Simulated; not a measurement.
Input file:

```yaml
crystal:
  periodic: [false, false, false]
  atoms:
    - { symbol: C, position_ang: [-1.8171, -0.6516, -0.2241] }
    - { symbol: C, position_ang: [-0.5496, -0.8403, -0.2884] }
    - { symbol: "N", position_ang: [-0.0032, -1.5212, -1.3495] }
    - { symbol: C, position_ang: [0.4379, -0.3836, 0.8431] }
    - { symbol: C, position_ang: [1.276, 0.7893, 0.4856] }
    - { symbol: "N", position_ang: [0.5438, 2.0529, 0.2322] }
    - { symbol: H, position_ang: [-2.2928, -0.0858, 0.6062] }
    - { symbol: H, position_ang: [-2.4943, -0.9273, -1.0285] }
    - { symbol: H, position_ang: [-0.5317, -1.5288, -2.1387] }
    - { symbol: H, position_ang: [0.9989, -1.269, -1.5] }
    - { symbol: H, position_ang: [0.9831, -1.2447, 1.1606] }
    - { symbol: H, position_ang: [-0.21, -0.1377, 1.7539] }
    - { symbol: H, position_ang: [1.8526, 0.588, -0.3791] }
    - { symbol: H, position_ang: [1.9273, 0.9881, 1.3616] }
    - { symbol: H, position_ang: [-0.0986, 1.8589, -0.5403] }
    - { symbol: H, position_ang: [-0.0453, 2.2901, 1.0497] }
basis:
  gaussian: { orbitals: def2-SVP }
hamiltonian:
  xc: b3lyp
relax:
  f_tol: 0.015
  max_steps: 40
output:
  orbitals: {}
```

Launched with:

```bash
$ dft run input.yaml --threads 2 --pin off --max-ram 3072MiB --backend cpu --events-out ev --progress --plain --runs-dir out
```

Hardware: 2 threads of Intel(R) Xeon(R) Platinum 8488C (Sapphire Rapids), with other jobs on the host.

Question: Roughly how long does this run take, and how much memory?

Answer: 63 s, with a peak of 0.38 GiB, for 11 ionic steps.
